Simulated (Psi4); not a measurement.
# CHFO (SMILES O=CF): DSD-PBEP86/def2-TZVPP (density fitting for correlation), part 2 of 2

Psi4 1.11. Earlier steps stand in the parts before.

## 3. The doublet cation at the same level

The input, job.in:

```
memory 2.2 GB

molecule {
  1 2
  O     -0.889340     0.201180     0.827740
  C     -0.046400     0.067520     0.021620
  F      0.585200    -1.091810    -0.181820
  H      0.350540     0.823120    -0.667550
  symmetry c1
}

set globals {
  basis                def2-TZVPP
  reference            uks
  puream               true
  e_convergence        1e-09
  d_convergence        1e-08
  scf_type             pk
  dft_radial_points    99
  dft_spherical_points 590
  num_frozen_docc      3
  maxiter              100
}

E, wfn = energy("dsd-pbep86", return_wfn=True)
```

Run with:

```console
psi4 -n 1 job.in job.out
```

job.out:

```text
Psi4 1.11 release

   => Loading Basis Set <=

    Name: DEF2-TZVPP
    Role: ORBITAL
    Keyword: BASIS

         ---------------------------------------------------------
                                   SCF
                              UKS Reference
                        1 Threads,   2098 MiB Core
         ---------------------------------------------------------

  ==> Geometry <==

    Molecular point group: c1
    Full point group: C1

    Geometry (in Angstrom), charge = 1, multiplicity = 2:

       Center              X                  Y                   Z               Mass
    ------------   -----------------  -----------------  -----------------  -----------------
         O           -0.820371457669     0.532109385469     0.632494495115    15.994914619570
         C            0.022568542331     0.398449385469    -0.173625504885    12.000000000000
         F            0.654168542331    -0.760880614531    -0.377065504885    18.998403162730
         H            0.419508542331     1.154049385469    -0.862795504885     1.007825032230

  Running in c1 symmetry.

  Rotational constants: A =      3.07776  B =      0.39583  C =      0.35072 [cm^-1]
  Rotational constants: A =  92268.87880  B =  11866.67136  C =  10514.41568 [MHz]
  Nuclear repulsion =   67.665503781209736

  Charge       = 1
  Multiplicity = 2
  Electrons    = 23
  Nalpha       = 12
  Nbeta        = 11

  ==> Algorithm <==

  SCF Algorithm Type is PK.
  DIIS enabled.
  MOM disabled.
  Fractional occupation disabled.
  Guess Type is SAD.
  Energy threshold   = 1.00e-09
  Density threshold  = 1.00e-08
  Integral threshold = 1.00e-12

  ==> Primary Basis <==

  Basis Set: DEF2-TZVPP
    Blend: DEF2-TZVPP
    Number of shells: 39
    Number of basis functions: 107
    Number of Cartesian functions: 123
    Spherical Harmonics?: true
    Max angular momentum: 3

  ==> DFT Potential <==

   => LibXC <=

    Version 7.1.2

   => Composite Functional: DSD-PBEP86 <=

    DSD-PBEP86 SCS Double Hybrid XC Functional (not dispersion corrected)

    Deriv               =              1
    GGA                 =           TRUE
    Meta                =          FALSE

    Exchange Hybrid     =           TRUE
    MP2 Hybrid          =           TRUE

   => Exchange Functionals <=

    0.2800     XC_GGA_X_PBE

   => Exact (HF) Exchange <=

    0.7200               HF

   => Correlation Functionals <=

    0.4400     XC_GGA_C_P86

   => MP2 Correlation <=

    MP2 SCS Hybrid      =           TRUE
    MP2 OS Alpha        =       0.510000
    MP2 SS Alpha        =       0.360000

   => LibXC Density Thresholds  <==

    XC_GGA_C_P86:  1.00E-15
    XC_GGA_X_PBE:  1.00E-15

   => Molecular Quadrature <=

    Radial Scheme          =       TREUTLER
    Pruning Scheme         =           NONE
    Nuclear Scheme         =       TREUTLER

    Blocking Scheme        =         OCTREE
    BS radius alpha        =              1
    Pruning alpha          =              1
    Radial Points          =             99
    Spherical Points       =            590
    Total Points           =         225591
    Total Blocks           =           1702
    Max Points             =            256
    Max Functions          =            105
    Weights Tolerance      =       1.00E-15

  ==> Integral Setup <==

  Using in-core PK algorithm.
   Calculation information:
      Number of atoms:                   4
      Number of AO shells:              39
      Number of primitives:             68
      Number of atomic orbitals:       123
      Number of basis functions:       107

      Integral cutoff                 1.00e-12
      Number of threads:                 1

  Performing in-core PK
  Using 33391062 doubles for integral storage.
  We computed 291994 shell quartets total.
  Whereas there are 304590 unique shell quartets.

  ==> DiskJK: Disk-Based J/K Matrices <==

    J tasked:                  Yes
    K tasked:                  Yes
    wK tasked:                  No
    Memory [MiB]:             1000
    Schwarz Cutoff:          1E-12

  Cached 50.0% of DFT collocation blocks in 0.298 [GiB].

  Minimum eigenvalue in the overlap matrix is 6.8005895052E-04.
  Reciprocal condition number of the overlap matrix is 1.1462069065E-04.
    Using symmetric orthogonalization.

  ==> Pre-Iterations <==

  SCF Guess: Superposition of Atomic Densities via on-the-fly atomic UHF (no occupation information).

   -------------------------
    Irrep   Nso     Nmo
   -------------------------
     A        107     107
   -------------------------
    Total     107     107
   -------------------------

  ==> Iterations <==

                        Total Energy        Delta E     RMS |[F,P]|

   @UKS iter SAD:  -212.61023127050584   -2.12610e+02   0.00000e+00
   @UKS iter   1:  -212.68493855391279   -7.47073e-02   3.60227e-03 ADIIS/DIIS
   @UKS iter   2:  -212.72634975294434   -4.14112e-02   3.63151e-03 ADIIS/DIIS
   @UKS iter   3:  -212.78186994652117   -5.55202e-02   6.50014e-04 ADIIS/DIIS
   @UKS iter   4:  -212.79012413265727   -8.25419e-03   4.16083e-04 ADIIS/DIIS
   @UKS iter   5:  -212.79329034391549   -3.16621e-03   2.38456e-04 ADIIS/DIIS
   @UKS iter   6:  -212.79439053137150   -1.10019e-03   1.28165e-04 ADIIS/DIIS
   @UKS iter   7:  -212.79482075167556   -4.30220e-04   6.32049e-05 DIIS
   @UKS iter   8:  -212.79496666277768   -1.45911e-04   2.55710e-05 DIIS
   @UKS iter   9:  -212.79499109726783   -2.44345e-05   1.19377e-05 DIIS
   @UKS iter  10:  -212.79499674704215   -5.64977e-06   4.73991e-06 DIIS
   @UKS iter  11:  -212.79499746721902   -7.20177e-07   1.68080e-06 DIIS
   @UKS iter  12:  -212.79499754353074   -7.63117e-08   5.90443e-07 DIIS
   @UKS iter  13:  -212.79499755139125   -7.86051e-09   2.15229e-07 DIIS
   @UKS iter  14:  -212.79499755232320   -9.31948e-10   1.24497e-07 DIIS
   @UKS iter  15:  -212.79499755263657   -3.13378e-10   5.62521e-08 DIIS
   @UKS iter  16:  -212.79499755272599   -8.94147e-11   2.69474e-08 DIIS
   @UKS iter  17:  -212.79499755274759   -2.16005e-11   1.15001e-08 DIIS
   @UKS iter  18:  -212.79499755275162   -4.03588e-12   4.81212e-09 DIIS
  Energy and wave function converged.

  ==> Post-Iterations <==

   Electrons on quadrature grid:
      Nalpha   =   11.9999999712 ; deviation = -2.881e-08
      Nbeta    =   10.9999999878 ; deviation = -1.218e-08
      Ntotal   =   22.9999999590 ; deviation = -4.098e-08

   @Spin Contamination Metric:   1.467286250E-02
   @S^2 Expected:                7.500000000E-01
   @S^2 Observed:                7.646728625E-01
   @S   Expected:                5.000000000E-01
   @S   Observed:                5.000000000E-01

    Orbital Energies [Eh]
    ---------------------

    Alpha Occupied:

       1A    -26.109878     2A    -20.584728     3A    -11.412325
       4A     -1.868642     5A     -1.789147     6A     -1.174840
       7A     -1.105585     8A     -1.059600     9A     -1.002153
      10A     -0.930627    11A     -0.902839    12A     -0.881565

    Alpha Virtual:

      13A     -0.267324    14A     -0.100770    15A     -0.082681
      16A     -0.053347    17A      0.026127    18A      0.075185
      19A      0.105567    20A      0.214572    21A      0.226915
      22A      0.297783    23A      0.298374    24A      0.316399
      25A      0.380787    26A      0.403377    27A      0.465759
      28A      0.522250    29A      0.582877    30A      0.608309
      31A      0.620669    32A      0.759143    33A      0.775660
      34A      0.798240    35A      0.894332    36A      1.053662
      37A      1.188131    38A      1.205140    39A      1.205609
      40A      1.274091    41A      1.371128    42A      1.524874
      43A      1.632396    44A      1.726783    45A      1.759532
      46A      1.965717    47A      1.972017    48A      2.037822
      49A      2.163937    50A      2.222515    51A      2.280373
      52A      2.393964    53A      2.473142    54A      2.565969
      55A      2.644784    56A      2.686769    57A      2.737197
      58A      2.750264    59A      2.768141    60A      2.921394
      61A      2.941088    62A      2.946182    63A      3.101416
      64A      3.189442    65A      3.220076    66A      3.237982
      67A      3.397555    68A      3.554008    69A      3.568382
      70A      3.576511    71A      3.678096    72A      3.724128
      73A      3.786288    74A      4.122576    75A      4.151447
      76A      4.435104    77A      4.606566    78A      4.715760
      79A      4.894194    80A      4.980065    81A      4.992772
      82A      5.111956    83A      5.473184    84A      5.583533
      85A      5.979596    86A      6.141707    87A      6.255489
      88A      6.268648    89A      6.390369    90A      6.623978
      91A      6.677672    92A      6.859808    93A      6.872077
      94A      6.912616    95A      7.017593    96A      7.095398
      97A      7.244258    98A      7.422314    99A      7.808584
     100A      8.376091   101A      8.471090   102A      8.783304
     103A      8.961457   104A      9.019187   105A     23.655757
     106A     44.208702   107A     57.795412

    Beta Occupied:

       1A    -26.105287     2A    -20.548587     3A    -11.417164
       4A     -1.845185     5A     -1.697688     6A     -1.142774
       7A     -1.030880     8A     -1.003269     9A     -0.985790
      10A     -0.884675    11A     -0.877237

    Beta Virtual:

      12A     -0.418123    13A     -0.265046    14A     -0.094755
      15A     -0.073435    16A     -0.029989    17A      0.022754
      18A      0.082222    19A      0.125000    20A      0.220453
      21A      0.241079    22A      0.306148    23A      0.308706
      24A      0.346756    25A      0.382396    26A      0.432792
      27A      0.476582    28A      0.523864    29A      0.596419
      30A      0.611515    31A      0.627440    32A      0.766023
      33A      0.779618    34A      0.806326    35A      0.917696
      36A      1.082834    37A      1.190740    38A      1.199116
      39A      1.213555    40A      1.277338    41A      1.424211
      42A      1.535755    43A      1.638620    44A      1.759698
      45A      1.807434    46A      1.969381    47A      1.980179
      48A      2.044554    49A      2.187054    50A      2.228516
      51A      2.301368    52A      2.418313    53A      2.490353
      54A      2.572443    55A      2.676943    56A      2.697766
      57A      2.732638    58A      2.764192    59A      2.779152
      60A      2.945096    61A      2.948974    62A      2.951944
      63A      3.116712    64A      3.197018    65A      3.238191
      66A      3.243273    67A      3.406101    68A      3.555190
      69A      3.579619    70A      3.580544    71A      3.684152
      72A      3.734730    73A      3.792873    74A      4.134848
      75A      4.170660    76A      4.445828    77A      4.625307
      78A      4.734543    79A      4.915830    80A      5.002161
      81A      5.052576    82A      5.140329    83A      5.511583
      84A      5.620876    85A      5.992691    86A      6.235844
      87A      6.297550    88A      6.358325    89A      6.429379
      90A      6.638546    91A      6.740330    92A      6.863483
      93A      6.872563    94A      6.932271    95A      7.022740
      96A      7.106740    97A      7.252749    98A      7.432753
      99A      7.822083   100A      8.377472   101A      8.472933
     102A      8.793304   103A      8.971984   104A      9.033407
     105A     23.652860   106A     44.232789   107A     57.798187

    Final Occupation by Irrep:
              A
    DOCC [    11 ]
    SOCC [     1 ]
    NA   [    12 ]
    NB   [    11 ]

  @UKS Final Energy:  -212.79499755275162

   => Energetics <=

    Nuclear Repulsion Energy =             67.6655037812097362
    One-Electron Energy =                -419.5972658206270580
    Two-Electron Energy =                 146.0815340389896164
    DFT Exchange-Correlation Energy =      -6.9447695523239092
    Empirical Dispersion Energy =           0.0000000000000000
    VV10 Nonlocal Energy =                  0.0000000000000000
    Total Energy =                       -212.7949975527516244

  UHF NO Occupations:
  HONO-2 :   10  A 1.9974481
  HONO-1 :   11  A 1.9970526
  HONO-0 :   12  A 1.0000000
  LUNO+0 :   13  A 0.0029474
  LUNO+1 :   14  A 0.0025519
  LUNO+2 :   15  A 0.0012563
  LUNO+3 :   16  A 0.0003949

Computation Completed

Properties will be evaluated at   0.000000,   0.000000,   0.000000 [a0]

Properties computed using the SCF density matrix

 Multipole Moments:

 ------------------------------------------------------------------------------------
     Multipole            Electronic (a.u.)      Nuclear  (a.u.)        Total (a.u.)
 ------------------------------------------------------------------------------------

 L = 1.  Multiply by 2.5417464519 to convert [e a0] to [Debye]
 Dipole X            :          0.1576149           -0.2277781           -0.0701633
 Dipole Y            :         -0.6650699            1.8022228            1.1371529
 Dipole Z            :          0.0913440           -0.4500990           -0.3587550
 Magnitude           :                                                    1.1944642

 ------------------------------------------------------------------------------------

	total time  =         15 seconds =       0.25 minutes

   => Loading Basis Set <=

    Name: (DEF2-TZVPP AUX)
    Role: RIFIT
    Keyword: DF_BASIS_MP2

	 --------------------------------------------------------
	                          DF-MP2
	      2nd-Order Density-Fitted Moller-Plesset Theory
	              UMP2 Wavefunction,   1 Threads

	 --------------------------------------------------------

	 --------------------------------------------------------
	                 NBF =   107, NAUX =   258
	 --------------------------------------------------------
	   CLASS    FOCC     OCC    AOCC    AVIR     VIR    FVIR
	   ALPHA       3      12       9      95      95       0
	    BETA       3      11       8      96      96       0
	 --------------------------------------------------------

	-----------------------------------------------------------
	 ==================> DF-MP2 Energies <====================
	-----------------------------------------------------------
	 Reference Energy          =    -212.7949975527516244 [Eh]
	 Singles Energy            =      -0.0000000000000000 [Eh]
	 Same-Spin Energy          =      -0.1623896857370982 [Eh]
	 Opposite-Spin Energy      =      -0.4706016904304114 [Eh]
	 Correlation Energy        =      -0.6329913761675097 [Eh]
	 Total Energy              =    -213.4279889289191203 [Eh]
	-----------------------------------------------------------
	 ================> DF-SCS-MP2 Energies <==================
	-----------------------------------------------------------
	 SCS Same-Spin Scale       =       0.3600000000000000 [-]
	 SCS Opposite-Spin Scale   =       0.5100000000000000 [-]
	 SCS Same-Spin Energy      =      -0.0584602868653554 [Eh]
	 SCS Opposite-Spin Energy  =      -0.2400068621195098 [Eh]
	 SCS Correlation Energy    =      -0.6188519237621931 [Eh]
	 SCS Total Energy          =    -213.4138494765138034 [Eh]
	-----------------------------------------------------------

    DSD-PBEP86 Energy Summary
    -------------------------
    DFT Reference Energy                  =  -212.7949975527516244
    Scaled MP2 Correlation                =    -0.2984671489848651
    @Final double-hybrid DFT total energy =  -213.0934647017364796

	total time  =          0 seconds =       0.00 minutes

    Psi4 run time: 0:00:15.73
```

Wall time 17 s (1 thread of Intel Xeon 6975P-C (Granite Rapids), shared host); peak memory 0.78 GiB.

## 4. Results

This closing draws on all 2 parts.

At DSD-PBEP86/def2-TZVPP (density fitting for correlation), 3 core orbitals frozen:

```
                                                                quantity          value
                                              singlet CHFO: total energy  -213.56037 Eh
                         singlet CHFO: HOMO energy (SCF part's orbitals)      -12.39 eV
                         singlet CHFO: LUMO energy (SCF part's orbitals)        1.80 eV
                       singlet CHFO: HOMO–LUMO gap (SCF part's orbitals)       14.19 eV
                                            doublet cation: total energy  -213.09346 Eh
doublet cation: HOMO energy (SCF part's orbitals) (highest over α and β)      -23.87 eV
 doublet cation: LUMO energy (SCF part's orbitals) (lowest over α and β)      -11.38 eV
                                                    doublet cation: ⟨S²⟩          0.765
                      vertical ionisation energy (to the doublet cation)      12.705 eV
```

The vertical ionisation energy comes to 12.71 eV (293 kcal/mol). −ε(HOMO) before ionisation, 12.39 eV, is 0.31 eV below this ionisation energy.
